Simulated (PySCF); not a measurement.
**Level sweep**

Compound: C₃H₅ClO.
SMILES: `C=C(Cl)OC`

PySCF, dipoles from the SCF density, polarisabilities from static response with core orbitals frozen. Geometry: PBE0-D3(BJ)/def2-SVP, one conformer, isolated molecule.

The anisotropy is √(½[(α1 − α2)² + (α2 − α3)² + (α3 − α1)²]).

| level | μ (D) | α (Å³) | anisotropy (Å³) |
| --- | --- | --- | --- |
| LDA/def2-SVPD | 1.460 | 8.97 | 3.75 |
| PBE/def2-SVPD | 1.451 | 8.89 | 3.75 |
| B3LYP/def2-SVPD | 1.424 | 8.66 | 3.65 |
| PBE0/def2-SVPD | 1.439 | 8.55 | 3.60 |
| BHandHLYP/def2-SVPD | 1.418 | 8.36 | 3.55 |
| CAM-B3LYP/def2-SVPD | 1.422 | 8.53 | 3.58 |
| wB97X-D/def2-SVPD | 1.452 | 8.50 | 3.52 |
| LC-wPBE/def2-SVPD | 1.442 | 8.32 | 3.49 |
| HF/def2-SVPD | 1.434 | 8.13 | 3.51 |
| PBE0/6-31G* | 1.542 | 6.65 | 4.35 |
| PBE0/def2-SVP | 1.434 | 6.73 | 4.12 |
| PBE0/6-31+G* | 1.499 | 7.78 | 3.69 |
| PBE0/aug-cc-pVDZ | 1.436 | 8.71 | 3.63 |
| PBE0/def2-TZVP | 1.417 | 8.01 | 3.87 |
| PBE0/def2-TZVPD | 1.413 | 8.77 | 3.65 |

The dipole runs from 1.41 D (PBE0/def2-TZVPD) to 1.54 D (PBE0/6-31G*). No reference polarisability is at hand; against PBE0 in the largest diffuse basis at hand (def2-TZVPD) the other PBE0 rows deviate by 6-31G* -24%, def2-SVP -23%, 6-31+G* -11%, def2-SVPD -2%, aug-cc-pVDZ -1%, def2-TZVP -9%. In one basis (def2-SVPD) the functionals order the polarisability from HF (lowest) to LDA (highest), a spread of 10%. With PBE0 the polarisability is 7.13 Å³ without diffuse functions (mean of 6-31G*, def2-SVP and def2-TZVP) and 8.45 Å³ with them (mean of 6-31+G*, def2-SVPD, aug-cc-pVDZ and def2-TZVPD).

Timing: 14 timed runs behind this (inputs of 10 atoms) needed 5.7 to 52 s of wall time each (median 20 s), on one thread (processor not recorded). For example: TDDFT PBE0/6-31G*, 5.7 s; TDDFT PBE0/6-31+G*, 8.5 s; TDDFT PBE0/aug-cc-pVDZ, 18 s; TDDFT BHandHLYP/def2-SVPD, 22 s; TDDFT PBE/def2-SVPD, 27 s; TDDFT wB97X-D/def2-SVPD, 52 s. The times give a sense of scale, and aren't a controlled comparison.
